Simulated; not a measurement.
C2H2, SMILES `C#C` (charge 0, multiplicity 3).

Cartesian coordinates (Å):
SMILES: C#C
```xyz
4

C      0.5596     0.4612    -0.0705
C     -0.7319     0.1817     0.0096
H      1.3976    -0.0377     0.4220
H     -1.2254    -0.6052     0.5847
```
Charge 0, spin multiplicity 3.

Frozen-core energies in cc-pVDZ from the program at a geometry from B3LYP-D3(BJ)/def2-TZVP; the HF reference has <S^2> = 2.01 and the T1 diagnostic is 0.015.

| level | energy (Ha) |
|---|---|
| HF | -76.72961 |
| MP2 | -76.93690 |
| CCSD | -76.96879 |

Task: Estimate the energies of CCSD(T), CCSDT and CCSDT(Q), and give each level's difference from CCSDT(Q).

Result: 
```csv
level,energy (Ha),difference from CCSDT(Q) (mHa)
MP2,-76.93690,42.91
CCSD,-76.96879,11.02
CCSD(T),-76.97749,2.32
CCSDT,-76.97917,0.64
CCSDT(Q),-76.97981,0.00
```
